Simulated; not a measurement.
Zinc-blende AlAs was calculated with r²SCAN (plane waves, PAW).

The same calculation (at the measured cell, 22.677 Å³/atom) with different numerical settings:

```json
[
 {"run": "1", "k mesh": "4×4×4", "high-frequency dielectric constant": "7.156", "dielectric constant ε0 (ions relaxed)": "9.110", "zone-centre TO phonon frequency (cm⁻¹)": "362.3", "rough time": "20 core-s"},
 {"run": "2", "k mesh": "6×6×6", "high-frequency dielectric constant": "7.835", "dielectric constant ε0 (ions relaxed)": "9.796", "zone-centre TO phonon frequency (cm⁻¹)": "361.5", "rough time": "40 core-s"},
 {"run": "3", "k mesh": "8×8×8", "high-frequency dielectric constant": "8.066", "dielectric constant ε0 (ions relaxed)": "10.028", "zone-centre TO phonon frequency (cm⁻¹)": "361.4", "rough time": "70 core-s"},
 {"run": "4", "k mesh": "12×12×12", "high-frequency dielectric constant": "8.164", "dielectric constant ε0 (ions relaxed)": "10.126", "zone-centre TO phonon frequency (cm⁻¹)": "361.4", "rough time": "3 core-min"},
 {"run": "5", "k mesh": "16×16×16", "high-frequency dielectric constant": "8.174", "dielectric constant ε0 (ions relaxed)": "10.136", "zone-centre TO phonon frequency (cm⁻¹)": "361.4", "rough time": "7 core-min"},
 {"run": "6", "k mesh": "20×20×20", "high-frequency dielectric constant": "8.175", "dielectric constant ε0 (ions relaxed)": "10.137", "zone-centre TO phonon frequency (cm⁻¹)": "361.4", "rough time": "10 core-min"}
]
```

In the column static dielectric constant the first row differs from the last by -1.027 and the next to last by -0.001.

The last row is no converged limit: other settings stay fixed.

Note: the run warned that the k mesh is coarse for the response to a field.
